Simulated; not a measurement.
Input (CCSD(T)/aug-cc-pV(D+d)Z): A basis named .json is the Basis Set Exchange file of that set.

Input:
```yaml
crystal:
  periodic: [false, false, false]
  atoms:
    - {symbol: S, position_ang: [0.00049414, 0.06450114, 1.16622654]}
    - {symbol: C, position_ang: [-0.00143610, 1.37701627, 0.02005522]}
    - {symbol: C, position_ang: [0.00130320, -1.23742310, 0.00830037]}
    - {symbol: C, position_ang: [-0.00137378, 0.74802200, -1.22132953]}
    - {symbol: C, position_ang: [0.00011948, -0.68488477, -1.24455526]}
    - {symbol: H, position_ang: [0.00253092, -2.28684857, 0.26962575]}
    - {symbol: H, position_ang: [-0.00241967, 1.31834414, -2.14933417]}
    - {symbol: H, position_ang: [0.00030568, -1.27989620, -2.15474108]}
basis:
  gaussian:
    orbitals: aug-cc-pV_D+d_Z.json
total_charge: -1
magnetization: {spin_polarized: false}
correlation: {method: ccsd_t, electrons: outside_noble_gas}
output: {forces: true}
```

Output:

```
WARN dft: RAYON_NUM_THREADS=4 ignored (pool sized by the plan → 4); use --threads N
Functional definition: HF
integrals: 0.45 GiB planned
1520 factors; integrals over basis functions are off by at most 7.3e-4 eV
mean field: 0.80 GiB planned
mean field evaluation 1: about -14982.3659 eV, gradient 2.9e1 eV
mean field evaluation 2: about -14982.3780 eV, gradient 2.9e1 eV
mean field evaluation 4: about -14985.3050 eV, gradient 5.4e0 eV
mean field evaluation 8: about -14985.4387 eV, gradient 2.6e-1 eV
mean field evaluation 16: about -14985.2869 eV, gradient 5.4e0 eV
mean field -14985.43948572 eV, -550.7047436045 hartree, gradient 3.2e-6 eV, S^2 0.000000; 0 other end points of the search recorded, 0 dependent functions left out
9 core orbitals not correlated
reference -14985.43948572 eV, -550.7047436045 hartree; 13, 13 occupied and 129, 129 virtual orbitals, 1520 factors
densities: 2.40 GiB planned
second order -19.14677792 eV of doubles, -0.00000000 eV of singles
coupled cluster: 1.27 GiB planned
cycle   1  -19.09679255 eV  change    5.0e-2 eV  update   1.3e-1
cycle   2  -19.70398090 eV  change   -6.1e-1 eV  update   4.1e-2
cycle   3  -19.85138323 eV  change   -1.5e-1 eV  update   2.3e-2
cycle   4  -19.84519799 eV  change    6.2e-3 eV  update   7.9e-3
cycle   5  -19.84207381 eV  change    3.1e-3 eV  update   4.8e-3
cycle   6  -19.84283274 eV  change   -7.6e-4 eV  update   2.0e-3
cycle   7  -19.84228503 eV  change    5.5e-4 eV  update   8.6e-4
cycle   8  -19.84195965 eV  change    3.3e-4 eV  update   3.4e-4
cycle   9  -19.84200757 eV  change   -4.8e-5 eV  update   1.4e-4
cycle  10  -19.84209785 eV  change   -9.0e-5 eV  update   5.9e-5
cycle  11  -19.84203031 eV  change    6.8e-5 eV  update   2.7e-5
cycle  12  -19.84204256 eV  change   -1.2e-5 eV  update   1.2e-5
cycle  13  -19.84204123 eV  change    1.3e-6 eV  update   5.7e-6
cycle  14  -19.84204312 eV  change   -1.9e-6 eV  update   2.3e-6
perturbative correction -1.05592064 eV, -0.0388043680 hartree
the calculation of the forces begins
Total energy: -15006.33744949 eV, -551.4727296077 hartree
Atom 0 at     0.000494     0.064501     1.166227 Å, force     0.000511    -0.128412     0.780800 eV/Å
Atom 1 at    -0.001436     1.377016     0.020055 Å, force    -0.000642     0.921817     0.675813 eV/Å
Atom 2 at     0.001303    -1.237423     0.008300 Å, force     0.000556    -0.214617     0.686792 eV/Å
Atom 3 at    -0.001374     0.748022    -1.221330 Å, force    -0.000419     0.085022    -0.685148 eV/Å
Atom 4 at     0.000119    -0.684885    -1.244555 Å, force    -0.000263    -0.116232    -0.799400 eV/Å
Atom 5 at     0.002531    -2.286849     0.269626 Å, force     0.000629    -0.525296     0.160504 eV/Å
Atom 6 at    -0.002420     1.318344    -2.149334 Å, force    -0.000463     0.258776    -0.397275 eV/Å
Atom 7 at     0.000306    -1.279896    -2.154741 Å, force     0.000092    -0.281058    -0.422086 eV/Å
Dipole moment:     0.000885    -0.920756    -0.169731 e Å
```
